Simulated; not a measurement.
Input file:

```yaml
crystal:
  periodic: [false, false, false]
  atoms:
    - { symbol: Si, position_ang: [0.0, 0.0, 0.0] }
    - { symbol: H, position_ang: [0.8436, 0.0, 1.4296] }
    - { symbol: O, position_ang: [1.8237, 0.0, 0.457] }
    - { symbol: H, position_ang: [2.14, -0.9521, 0.3404] }
    - { symbol: H, position_ang: [-0.6877, 1.1914, -0.4862] }
    - { symbol: "N", position_ang: [-0.8572, -1.4851, -0.6061] }
    - { symbol: H, position_ang: [-1.3922, -2.1014, 0.0704] }
    - { symbol: H, position_ang: [-0.8219, -1.7344, -1.6357] }
basis:
  gaussian: { orbitals: def2-SVP }
hamiltonian:
  xc: pbe0
  dispersion: d4
relax:
  f_tol: 0.15
  max_steps: 25
  restrain:
    - { distance: [1, 2], at: 1.01, k: 30.0 }
    - { distance: [0, 1], at: 2.66, k: 30.0 }
    - { distance: [0, 2], at: 2.88, k: 30.0 }
```

Launched with:

```bash
$ dft run input.yaml --threads 1 --pin off --max-ram 2048MiB --backend cpu --events-out ev --progress --plain --runs-dir out
```

Hardware: 1 thread of Intel(R) Xeon(R) 6975P-C (Granite Rapids), on a shared host.

Roughly how long does this run take, and how much memory?

16 s, with a peak of 0.15 GiB, for 14 ionic steps.
